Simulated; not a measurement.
Gas-phase electronic energies from the program, PBE0-D4/def2-TZVP geometries. CBS: MP2 limit from def2 TZ/QZ plus the TZ coupled-cluster correction, frozen cores. This one scheme is used for every species. DFT in def2-TZVPP. B3LYP here is the variant with VWN-RPA as its local correlation; programs differ in this. Each species was taken in one conformer, which may not be the lowest.

`CCNCN` + NH₃ → `NCNCN` + CH₄  (substitution at a C–C bond)

| level | ΔE (kcal/mol) | difference from CCSD(T)/CBS |
| --- | --- | --- |
| PBE-D4 | 2.1 | -1.5 |
| PBE0-D4 | 2.5 | -1.1 |
| ωB97M-V | 2.6 | -1.0 |
| B2PLYP | 2.2 | -1.4 |
| r2SCAN | 2.1 | -1.5 |
| B3LYP | 1.6 | -2.0 |
| HF/def2-TZVPP | 1.8 | -1.8 |
| HF/def2-QZVPP | 1.9 | -1.7 |
| MP2/def2-QZVPP | 3.8 | 0.2 |
| HF/CBS(def2) | 1.9 | -1.7 |
| CCSD(T)/CBS | 3.6 | 0 |

Largest T1 diagnostic among the species: 0.009.

In def2-TZVPP, CCSD(T) changes the Hartree–Fock value by +1.1 kcal/mol (the triples alone add −0.1 kcal/mol) and MP2 changes it by +1.6 kcal/mol.

CCSD(T)/CBS has its own doubt, a few kJ/mol and more with outer-core shells, so smaller differences from it don't rank the levels.

Wall-clock times of runs on species here (4 to 15 atoms): B97M-V/def2-TZVPP single point (3 runs), 1 to 11 s each; CCSD(T)/def2-TZVPP single point (4 runs), 0.55 s to 14 min each. They ran on 2 to 4 threads of various AMD EPYC and Arm Neoverse processors (where recorded). Some hosts were shared with other jobs. The program was a development build.
